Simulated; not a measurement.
**Molecular dynamics of BH$_{6}$P**

Input file:

```yaml
crystal:
  periodic: [false, false, false]
  atoms:
    - { symbol: B, position_ang: [-0.043398, -0.286288, 0.178926] }
    - { symbol: H, position_ang: [0.100438, 0.47827, 1.173525] }
    - { symbol: H, position_ang: [0.902211, -0.166004, -0.550868] }
    - { symbol: H, position_ang: [-1.204639, -0.189041, -0.127318] }
    - { symbol: P, position_ang: [-0.087578, -2.357519, 0.871222] }
    - { symbol: H, position_ang: [-0.243525, -2.621446, -0.518311] }
    - { symbol: H, position_ang: [1.323919, -2.577137, 0.838327] }
    - { symbol: H, position_ang: [0.149573, -0.703235, 1.376798] }
basis:
  gaussian: { orbitals: def2-SVP }
hamiltonian:
  xc: r2scan
  dispersion: d4
md:
  timestep: 0.5
  n_steps: 200
  ensemble: nve
  temperature: 100.0
  initial_velocities: maxwell_boltzmann
  seed: 11410
```

Launched with:

```bash
$ dft run input.yaml --threads 2 --pin off --max-ram 3072MiB --backend cpu --events-out ev --progress --plain --runs-dir out
```

It starts at the highest image of a converged band. Of that band: The profile has 3 maxima (images 2, 5, 7) with wells between them (images 4, 6): this band takes more than one step, which may be the mechanism or a detour left from its start path. A vibrational analysis at the climbing image gives one clearly imaginary mode, 649i cm⁻¹: a first-order saddle point.

Output, in part (one step line in 3, the closing report, with atoms numbered from 0):

```
md step     0: t =     0.00 fs  T =   100.0 K  F+E_penalty+E_count = -10056.10580037 eV  E_kin = 0.077556 eV  conserved = -10056.02824437 eV  (25 SCF iters)
md step     3: t =     1.50 fs  T =    89.9 K  F+E_penalty+E_count = -10056.09788680 eV  E_kin = 0.069686 eV  conserved = -10056.02820104 eV  (29 SCF iters)
md step     6: t =     3.00 fs  T =    66.7 K  F+E_penalty+E_count = -10056.07983204 eV  E_kin = 0.051709 eV  conserved = -10056.02812255 eV  (29 SCF iters)
md step     9: t =     4.50 fs  T =    43.7 K  F+E_penalty+E_count = -10056.06197130 eV  E_kin = 0.033883 eV  conserved = -10056.02808819 eV  (22 SCF iters)
md step    12: t =     6.00 fs  T =    27.7 K  F+E_penalty+E_count = -10056.04957107 eV  E_kin = 0.021490 eV  conserved = -10056.02808141 eV  (22 SCF iters)
md step    15: t =     7.50 fs  T =    20.8 K  F+E_penalty+E_count = -10056.04422045 eV  E_kin = 0.016161 eV  conserved = -10056.02805927 eV  (22 SCF iters)
md step    18: t =     9.00 fs  T =    26.7 K  F+E_penalty+E_count = -10056.04877510 eV  E_kin = 0.020728 eV  conserved = -10056.02804734 eV  (22 SCF iters)
md step    21: t =    10.50 fs  T =    46.8 K  F+E_penalty+E_count = -10056.06441798 eV  E_kin = 0.036329 eV  conserved = -10056.02808893 eV  (28 SCF iters)
md step    24: t =    12.00 fs  T =    73.8 K  F+E_penalty+E_count = -10056.08541192 eV  E_kin = 0.057246 eV  conserved = -10056.02816582 eV  (28 SCF iters)
md step    27: t =    13.50 fs  T =    94.6 K  F+E_penalty+E_count = -10056.10156163 eV  E_kin = 0.073348 eV  conserved = -10056.02821314 eV  (28 SCF iters)
md step    30: t =    15.00 fs  T =   101.0 K  F+E_penalty+E_count = -10056.10654285 eV  E_kin = 0.078342 eV  conserved = -10056.02820096 eV  (28 SCF iters)
md step    33: t =    16.50 fs  T =    95.1 K  F+E_penalty+E_count = -10056.10189550 eV  E_kin = 0.073736 eV  conserved = -10056.02815974 eV  (28 SCF iters)
md step    36: t =    18.00 fs  T =    84.2 K  F+E_penalty+E_count = -10056.09341549 eV  E_kin = 0.065296 eV  conserved = -10056.02811906 eV  (28 SCF iters)
md step    39: t =    19.50 fs  T =    76.2 K  F+E_penalty+E_count = -10056.08715350 eV  E_kin = 0.059072 eV  conserved = -10056.02808130 eV  (27 SCF iters)
md step    42: t =    21.00 fs  T =    77.9 K  F+E_penalty+E_count = -10056.08844577 eV  E_kin = 0.060385 eV  conserved = -10056.02806099 eV  (22 SCF iters)
md step    45: t =    22.50 fs  T =    92.7 K  F+E_penalty+E_count = -10056.09995096 eV  E_kin = 0.071870 eV  conserved = -10056.02808082 eV  (22 SCF iters)
md step    48: t =    24.00 fs  T =   117.1 K  F+E_penalty+E_count = -10056.11898495 eV  E_kin = 0.090854 eV  conserved = -10056.02813105 eV  (29 SCF iters)
md step    51: t =    25.50 fs  T =   142.7 K  F+E_penalty+E_count = -10056.13883840 eV  E_kin = 0.110664 eV  conserved = -10056.02817415 eV  (28 SCF iters)
md step    54: t =    27.00 fs  T =   161.8 K  F+E_penalty+E_count = -10056.15364213 eV  E_kin = 0.125458 eV  conserved = -10056.02818461 eV  (28 SCF iters)
md step    57: t =    28.50 fs  T =   172.3 K  F+E_penalty+E_count = -10056.16182959 eV  E_kin = 0.133663 eV  conserved = -10056.02816691 eV  (27 SCF iters)
md step    60: t =    30.00 fs  T =   177.4 K  F+E_penalty+E_count = -10056.16572936 eV  E_kin = 0.137591 eV  conserved = -10056.02813884 eV  (27 SCF iters)
md step    63: t =    31.50 fs  T =   182.0 K  F+E_penalty+E_count = -10056.16926019 eV  E_kin = 0.141145 eV  conserved = -10056.02811491 eV  (28 SCF iters)
md step    66: t =    33.00 fs  T =   190.4 K  F+E_penalty+E_count = -10056.17576813 eV  E_kin = 0.147653 eV  conserved = -10056.02811475 eV  (28 SCF iters)
md step    69: t =    34.50 fs  T =   202.8 K  F+E_penalty+E_count = -10056.18543608 eV  E_kin = 0.157283 eV  conserved = -10056.02815261 eV  (28 SCF iters)
md step    72: t =    36.00 fs  T =   213.8 K  F+E_penalty+E_count = -10056.19398320 eV  E_kin = 0.165792 eV  conserved = -10056.02819167 eV  (27 SCF iters)
md step    75: t =    37.50 fs  T =   218.8 K  F+E_penalty+E_count = -10056.19786310 eV  E_kin = 0.169709 eV  conserved = -10056.02815453 eV  (26 SCF iters)
md step    78: t =    39.00 fs  T =   225.7 K  F+E_penalty+E_count = -10056.20310766 eV  E_kin = 0.175044 eV  conserved = -10056.02806359 eV  (26 SCF iters)
md step    81: t =    40.50 fs  T =   248.9 K  F+E_penalty+E_count = -10056.22110141 eV  E_kin = 0.193027 eV  conserved = -10056.02807468 eV  (26 SCF iters)
md step    84: t =    42.00 fs  T =   285.8 K  F+E_penalty+E_count = -10056.24988780 eV  E_kin = 0.221678 eV  conserved = -10056.02820983 eV  (26 SCF iters)
md step    87: t =    43.50 fs  T =   314.3 K  F+E_penalty+E_count = -10056.27202339 eV  E_kin = 0.243726 eV  conserved = -10056.02829692 eV  (26 SCF iters)
md step    90: t =    45.00 fs  T =   318.6 K  F+E_penalty+E_count = -10056.27532033 eV  E_kin = 0.247061 eV  conserved = -10056.02825908 eV  (27 SCF iters)
md step    93: t =    46.50 fs  T =   303.6 K  F+E_penalty+E_count = -10056.26360082 eV  E_kin = 0.235431 eV  conserved = -10056.02816971 eV  (29 SCF iters)
md step    96: t =    48.00 fs  T =   284.0 K  F+E_penalty+E_count = -10056.24837221 eV  E_kin = 0.220268 eV  conserved = -10056.02810439 eV  (28 SCF iters)
md step    99: t =    49.50 fs  T =   271.5 K  F+E_penalty+E_count = -10056.23863003 eV  E_kin = 0.210547 eV  conserved = -10056.02808277 eV  (28 SCF iters)
md step   102: t =    51.00 fs  T =   269.8 K  F+E_penalty+E_count = -10056.23736244 eV  E_kin = 0.209258 eV  conserved = -10056.02810420 eV  (28 SCF iters)
md step   105: t =    52.50 fs  T =   275.1 K  F+E_penalty+E_count = -10056.24154343 eV  E_kin = 0.213382 eV  conserved = -10056.02816170 eV  (27 SCF iters)
md step   108: t =    54.00 fs  T =   278.2 K  F+E_penalty+E_count = -10056.24399711 eV  E_kin = 0.215797 eV  conserved = -10056.02820038 eV  (27 SCF iters)
md step   111: t =    55.50 fs  T =   274.7 K  F+E_penalty+E_count = -10056.24117017 eV  E_kin = 0.213031 eV  conserved = -10056.02813873 eV  (26 SCF iters)
md step   114: t =    57.00 fs  T =   275.5 K  F+E_penalty+E_count = -10056.24174736 eV  E_kin = 0.213690 eV  conserved = -10056.02805732 eV  (25 SCF iters)
md step   117: t =    58.50 fs  T =   292.8 K  F+E_penalty+E_count = -10056.25520291 eV  E_kin = 0.227064 eV  conserved = -10056.02813877 eV  (26 SCF iters)
md step   120: t =    60.00 fs  T =   313.1 K  F+E_penalty+E_count = -10056.27111035 eV  E_kin = 0.242821 eV  conserved = -10056.02828935 eV  (25 SCF iters)
md step   123: t =    61.50 fs  T =   312.1 K  F+E_penalty+E_count = -10056.27034244 eV  E_kin = 0.242044 eV  conserved = -10056.02829890 eV  (25 SCF iters)
md step   126: t =    63.00 fs  T =   287.2 K  F+E_penalty+E_count = -10056.25090533 eV  E_kin = 0.222731 eV  conserved = -10056.02817479 eV  (26 SCF iters)
md step   129: t =    64.50 fs  T =   258.8 K  F+E_penalty+E_count = -10056.22873389 eV  E_kin = 0.200682 eV  conserved = -10056.02805158 eV  (21 SCF iters)
md step   132: t =    66.00 fs  T =   247.9 K  F+E_penalty+E_count = -10056.22027818 eV  E_kin = 0.192243 eV  conserved = -10056.02803550 eV  (20 SCF iters)
md step   135: t =    67.50 fs  T =   257.2 K  F+E_penalty+E_count = -10056.22759676 eV  E_kin = 0.199456 eV  conserved = -10056.02814106 eV  (23 SCF iters)
md step   138: t =    69.00 fs  T =   269.1 K  F+E_penalty+E_count = -10056.23697414 eV  E_kin = 0.208723 eV  conserved = -10056.02825066 eV  (25 SCF iters)
md step   141: t =    70.50 fs  T =   267.1 K  F+E_penalty+E_count = -10056.23531669 eV  E_kin = 0.207118 eV  conserved = -10056.02819828 eV  (25 SCF iters)
md step   144: t =    72.00 fs  T =   260.5 K  F+E_penalty+E_count = -10056.23004933 eV  E_kin = 0.201998 eV  conserved = -10056.02805101 eV  (25 SCF iters)
md step   147: t =    73.50 fs  T =   271.4 K  F+E_penalty+E_count = -10056.23858563 eV  E_kin = 0.210485 eV  conserved = -10056.02810014 eV  (21 SCF iters)
md step   150: t =    75.00 fs  T =   291.8 K  F+E_penalty+E_count = -10056.25455999 eV  E_kin = 0.226272 eV  conserved = -10056.02828840 eV  (25 SCF iters)
md step   153: t =    76.50 fs  T =   291.6 K  F+E_penalty+E_count = -10056.25448936 eV  E_kin = 0.226173 eV  conserved = -10056.02831633 eV  (25 SCF iters)
md step   156: t =    78.00 fs  T =   264.5 K  F+E_penalty+E_count = -10056.23334026 eV  E_kin = 0.205156 eV  conserved = -10056.02818444 eV  (26 SCF iters)
md step   159: t =    79.50 fs  T =   231.1 K  F+E_penalty+E_count = -10056.20730124 eV  E_kin = 0.179238 eV  conserved = -10056.02806290 eV  (21 SCF iters)
md step   162: t =    81.00 fs  T =   212.3 K  F+E_penalty+E_count = -10056.19271117 eV  E_kin = 0.164671 eV  conserved = -10056.02803994 eV  (21 SCF iters)
md step   165: t =    82.50 fs  T =   212.5 K  F+E_penalty+E_count = -10056.19292887 eV  E_kin = 0.164817 eV  conserved = -10056.02811213 eV  (25 SCF iters)
md step   168: t =    84.00 fs  T =   219.4 K  F+E_penalty+E_count = -10056.19836230 eV  E_kin = 0.170148 eV  conserved = -10056.02821414 eV  (25 SCF iters)
md step   171: t =    85.50 fs  T =   217.1 K  F+E_penalty+E_count = -10056.19661603 eV  E_kin = 0.168408 eV  conserved = -10056.02820800 eV  (25 SCF iters)
md step   174: t =    87.00 fs  T =   208.7 K  F+E_penalty+E_count = -10056.18995555 eV  E_kin = 0.161887 eV  conserved = -10056.02806859 eV  (25 SCF iters)
md step   177: t =    88.50 fs  T =   215.8 K  F+E_penalty+E_count = -10056.19539857 eV  E_kin = 0.167338 eV  conserved = -10056.02806088 eV  (20 SCF iters)
md step   180: t =    90.00 fs  T =   238.5 K  F+E_penalty+E_count = -10056.21319481 eV  E_kin = 0.184942 eV  conserved = -10056.02825238 eV  (25 SCF iters)
md step   183: t =    91.50 fs  T =   246.9 K  F+E_penalty+E_count = -10056.21983798 eV  E_kin = 0.191502 eV  conserved = -10056.02833638 eV  (23 SCF iters)
md step   186: t =    93.00 fs  T =   226.4 K  F+E_penalty+E_count = -10056.20378930 eV  E_kin = 0.175570 eV  conserved = -10056.02821910 eV  (23 SCF iters)
md step   189: t =    94.50 fs  T =   195.0 K  F+E_penalty+E_count = -10056.17929799 eV  E_kin = 0.151230 eV  conserved = -10056.02806767 eV  (23 SCF iters)
md step   192: t =    96.00 fs  T =   178.2 K  F+E_penalty+E_count = -10056.16622443 eV  E_kin = 0.138190 eV  conserved = -10056.02803400 eV  (21 SCF iters)
md step   195: t =    97.50 fs  T =   181.8 K  F+E_penalty+E_count = -10056.16911491 eV  E_kin = 0.140973 eV  conserved = -10056.02814218 eV  (23 SCF iters)
md step   198: t =    99.00 fs  T =   188.3 K  F+E_penalty+E_count = -10056.17425489 eV  E_kin = 0.146002 eV  conserved = -10056.02825338 eV  (25 SCF iters)
md step   200: t =   100.00 fs  T =   185.0 K  F+E_penalty+E_count = -10056.17169419 eV  E_kin = 0.143470 eV  conserved = -10056.02822446 eV  (23 SCF iters)
Total energy: -10056.17170380 eV, -369.5574937967 hartree
Atom 0 at    -0.064661     0.649240    -0.062870 Å, force     0.029794    -0.756294     0.231010 eV/Å
Atom 1 at     0.292460     1.086863     1.002074 Å, force     0.029207     0.194248    -0.052284 eV/Å
Atom 2 at     0.762193     0.227124    -0.841889 Å, force    -0.126396     0.294241    -0.064577 eV/Å
Atom 3 at    -1.248337     0.513646    -0.275046 Å, force     0.103301     0.185997    -0.140178 eV/Å
Atom 4 at    -0.081703    -2.702910     0.977735 Å, force    -0.439214    -0.238260     0.332516 eV/Å
Atom 5 at     0.005541    -2.952375    -0.416992 Å, force     0.219608    -0.056973    -0.148057 eV/Å
Atom 6 at     1.309548    -2.776279     1.250836 Å, force     0.211034    -0.026428    -0.183078 eV/Å
Atom 7 at    -0.045945    -1.297205     0.793326 Å, force    -0.027333     0.403470     0.024648 eV/Å
Dipole moment:     0.146070    -0.054763    -0.084353 e Å
```

The run went to its last step. The conserved energy stayed within 0.028 meV per atom of its start (net change 0.0025 meV per atom), so the integration is sound. The kinetic energy rose, since the run started high on the potential surface and went downhill. It ends in pieces (BH3 + H3P), so much of that is their flight and rotation, not heat. A run of 0.1 ps of so small a system gives no equilibrium averages. The orbitals stay closed-shell, which can raise the energy where a bond breaks towards radicals; this wasn't checked here.

Between its relaxed ends the band would form B1–P5, H2–H8 and break B1–H2, P5–H8. These pairs go: B1–P5 2.18 → 3.51 Å, H2–H8 1.20 → 2.42 Å, B1–H2 1.26 → 1.21 Å, P5–H8 1.75 → 1.42 Å. In the last frame they stand as before the step (other bonds may differ from the relaxed reactants and products). Also parted: B1–H8 1.28 → 2.13 Å. It ends as BH3 + H3P. Pairs count as bonded within 1.25 times the sum of covalent radii (0.12 Å more for H–H).

Last frame:

```xyz
8
Properties=species:S:1:pos:R:3
B -0.065 0.649 -0.063
H 0.292 1.087 1.002
H 0.762 0.227 -0.842
H -1.248 0.514 -0.275
P -0.082 -2.703 0.978
H 0.005 -2.952 -0.417
H 1.310 -2.776 1.251
H -0.046 -1.297 0.793
```

The run took 3.4 min on 2 threads of Intel(R) Xeon(R) Platinum 8259CL CPU @ 2.50GHz (Skylake/Cascade Lake), with other jobs on the host, peak memory 0.14 GiB.
